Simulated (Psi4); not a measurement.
# CISD/cc-pVDZ run of CH5N (methylamine)

What is the energy difference between two shapes of CH5N (methylamine) at CISD/cc-pVDZ? 

The results are computed with Psi4 1.11.

## (1) The structure to begin with

CH5N has 7 atoms, charge 0, and is taken as a singlet. SMILES: `CN`. The shape is that of a PBE0-D4/def2-TZVP optimisation.

Bond lengths: C1–N2 1.453 Å, C1–H3 1.100 Å, C1–H4 1.092 Å, C1–H5 1.092 Å, N2–H6 1.012 Å, N2–H7 1.012 Å. Angles: C1–N2–H6 110.6°, C1–N2–H7 110.6°, N2–C1–H3 115.4°, N2–C1–H4 109.4°, N2–C1–H5 109.4°, H6–N2–H7 106.7°, H3–C1–H4 107.7°, H3–C1–H5 107.7°, H4–C1–H5 106.9°.

## (2) A single-point energy at CISD/cc-pVDZ

Contents of input.json:

```json
{
  "schema_name": "qcschema_input",
  "schema_version": 1,
  "molecule": {
    "schema_name": "qcschema_molecule",
    "schema_version": 2,
    "symbols": ["C", "N", "H", "H", "H", "H", "H"],
    "geometry": [-0.89535224, -0.2615381, -0.5319579, 1.51480446, 0.73869394, 0.3221983, -1.8602464, -1.52387515, 0.80785792, -0.61831839, -1.30523383, -2.29129293, -2.17412991, 1.30258822, -0.95525656, 2.73632343, -0.68143524, 0.70581271, 1.29691904, 1.73061118, 1.94244948],
    "molecular_charge": 0,
    "molecular_multiplicity": 1,
    "fix_com": true,
    "fix_orientation": true
  },
  "driver": "energy",
  "model": {
    "method": "cisd",
    "basis": "cc-pVDZ"
  },
  "keywords": {
    "scf_type": "pk"
  }
}
```

Run with:

```console
$ psi4 --qcschema input.json -n 1 --memory 1600MB
```

stdout:

```text
[...]
  Running in c1 symmetry.
[...]
  Nuclear repulsion =   42.140878610050962
[...]
  Multiplicity = 1
[...]
  Nalpha       = 9
  Nbeta        = 9
[...]
    Number of basis functions: 53
[...]
   @RHF iter   1:   -95.14045289200503   -4.86149e-01   7.12112e-03 DIIS/ADIIS
[...]
   @RHF iter  11:   -95.22165938323907   -1.47793e-12   2.96444e-09 DIIS
[...]
    Orbital Energies [Eh]
    ---------------------
    Doubly Occupied:
       1A    -15.535005     2A    -11.244785     3A     -1.165710
       4A     -0.890721     5A     -0.656200     6A     -0.598340
       7A     -0.552417     8A     -0.510279     9A     -0.382990
[...]
  @RHF Final Energy:   -95.22165938323907
   => Energetics <=
    Nuclear Repulsion Energy =             42.1408786100509616
    One-Electron Energy =                -211.6521823981549630
    Two-Electron Energy =                  74.2896444048649158
    Total Energy =                        -95.2216593832390714
[...]
 Multipole Moments:
 ------------------------------------------------------------------------------------
     Multipole            Electronic (a.u.)      Nuclear  (a.u.)        Total (a.u.)
 ------------------------------------------------------------------------------------
 L = 1.  Multiply by 2.5417464519 to convert [e a0] to [Debye]
 Dipole X            :         -4.7695764            4.6120655           -0.1575109
 Dipole Y            :         -3.4243897            3.1242842           -0.3001055
 Dipole Z            :          1.1288322           -0.7267887            0.4020435
 Magnitude           :                                                    0.5258441
[...]
      * SCS-MP2 total energy:                  -95.553141862845
[...]
      * MP2 total energy:                      -95.552096814716
[...]
      * CISD total energy:                     -95.552080791273
[...]
```

The result, in JSON:

```text
{
 "driver": "energy",
 "model": {
  "method": "cisd",
  "basis": "cc-pVDZ"
 },
 "success": true,
 "return_result": -95.55208079127307,
 "properties": {
  "calcinfo_nbasis": 53,
  "calcinfo_nmo": 53,
  "calcinfo_nalpha": 9,
  "calcinfo_nbeta": 9,
  "calcinfo_natom": 7,
  "nuclear_repulsion_energy": 42.14087861005096,
  "return_energy": -95.55208079127307,
  "scf_one_electron_energy": -211.65218239815496,
  "scf_two_electron_energy": 74.28964440486492,
  "scf_dipole_moment": [-0.1575108911941756, -0.30010550633735633, 0.4020435277333898],
  "scf_total_energy": -95.22165938323907,
  "scf_iterations": 11,
  "mp2_same_spin_correlation_energy": -0.07504896711548298,
  "mp2_opposite_spin_correlation_energy": -0.25538846436178797,
  "mp2_singles_energy": 0.0,
  "mp2_doubles_energy": -0.33043743147727095,
  "mp2_correlation_energy": -0.33043743147727095,
  "mp2_total_energy": -95.55209681471634
 }
}
```

Wall time 3.9 s (1 thread of Intel Xeon Platinum 8275CL at 3.00GHz (Skylake/Cascade Lake), shared host); peak memory 0.24 GiB.

## (3) The distorted shape

Contents of calc.in:

```
memory 1600 MB

molecule {
  0 1
  C     -0.88390617    -0.23294465    -0.53241900
  N      1.56474614     0.66764591     0.30145856
  H     -1.77832110    -1.55563577     0.79660838
  H     -0.65973552    -1.31036633    -2.29889151
  H     -2.20001349     1.25502381    -0.94826646
  H      2.77337718    -0.62502314     0.72066218
  H      1.30457810     1.74302858     1.98273089
  units au
  no_reorient
  no_com
}

set {
  scf_type pk
}

energy_value, wavefunction = energy("cisd/cc-pVDZ", return_wfn=True)
print_variables()
```

Run with:

```console
$ psi4 -i calc.in -o calc.out -n 1
```

calc.out:

```text
[...]
  Running in c1 symmetry.
[...]
  Nuclear repulsion =   42.182788354346840
[...]
  Multiplicity = 1
[...]
  Nalpha       = 9
  Nbeta        = 9
[...]
    Number of basis functions: 53
[...]
   @RHF iter   1:   -95.13272813888366   -4.76913e-01   7.16310e-03 ADIIS/DIIS
[...]
   @RHF iter  11:   -95.21513285380756   -3.46745e-12   4.02037e-09 DIIS
[...]
    Orbital Energies [Eh]
    ---------------------
    Doubly Occupied:
       1A    -15.534506     2A    -11.244446     3A     -1.165949
       4A     -0.894938     5A     -0.654194     6A     -0.596597
       7A     -0.563517     8A     -0.505588     9A     -0.379929
[...]
  @RHF Final Energy:   -95.21513285380756
   => Energetics <=
    Nuclear Repulsion Energy =             42.1827883543468403
    One-Electron Energy =                -211.7165142203230630
    Two-Electron Energy =                  74.3185930121686766
    Total Energy =                        -95.2151328538075603
[...]
 Multipole Moments:
 ------------------------------------------------------------------------------------
     Multipole            Electronic (a.u.)      Nuclear  (a.u.)        Total (a.u.)
 ------------------------------------------------------------------------------------
 L = 1.  Multiply by 2.5417464519 to convert [e a0] to [Debye]
 Dipole X            :         -5.2567897            5.0896711           -0.1671186
 Dipole Y            :         -3.0573761            2.7828806           -0.2744954
 Dipole Z            :          1.2335384           -0.8314606            0.4020778
 Magnitude           :                                                    0.5147260
[...]
      * SCS-MP2 total energy:                  -95.546448512065
[...]
      * MP2 total energy:                      -95.545428590521
[...]
      * CISD total energy:                     -95.545463001674
[...]
```

It took 3.9 s on 1 thread of Intel Xeon Platinum 8275CL at 3.00GHz (Skylake/Cascade Lake), shared host; peak memory 0.24 GiB.

## (4) Summary of results

At CISD/cc-pVDZ:

| quantity | value |
| --- | --- |
| first shape: total energy | -95.55208 Eh |
| first shape: HOMO energy (Hartree–Fock orbitals) | -10.42 eV |
| first shape: LUMO energy (Hartree–Fock orbitals) | 5.08 eV |
| first shape: HOMO–LUMO gap (Hartree–Fock orbitals) | 15.50 eV |
| first shape: correlation energy | -330.4 mEh |
| distorted shape: total energy | -95.54546 Eh |
| distorted shape: HOMO energy (Hartree–Fock orbitals) | -10.34 eV |
| distorted shape: LUMO energy (Hartree–Fock orbitals) | 5.08 eV |
| distorted shape: HOMO–LUMO gap (Hartree–Fock orbitals) | 15.42 eV |
| distorted shape: correlation energy | -330.3 mEh |
| energy change with the atoms displaced | 0.180 eV |

With the atoms displaced the energy rises by 0.18 eV (4.2 kcal/mol). The first shape isn't relaxed at this level, so the change isn't measured from a minimum.
